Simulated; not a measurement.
## Elastic constant C44 of rock-salt SrTe at several levels of theory

No measured value is used here.

```
level (code)     value (GPa)  cell (Å³/atom)
---------------  -----------  --------------
LDA             ___           34.74
PBE            14.8           37.91
PBEsol         14.8           36.05
r²SCAN          ___           37.70
HSE06          15.9           37.51
PBE0           15.9           37.50
```

Question: Some entries are withheld; supply them.

Answer: 
- LDA, value (GPa): 15.5
- r²SCAN, value (GPa): 16.3

Each level is taken at its own relaxed cell. Cutoffs and k meshes differ between the levels. The program's density-functional and Hartree–Fock values are scalar-relativistic unless marked +SOC, with PAW data made under PBE.
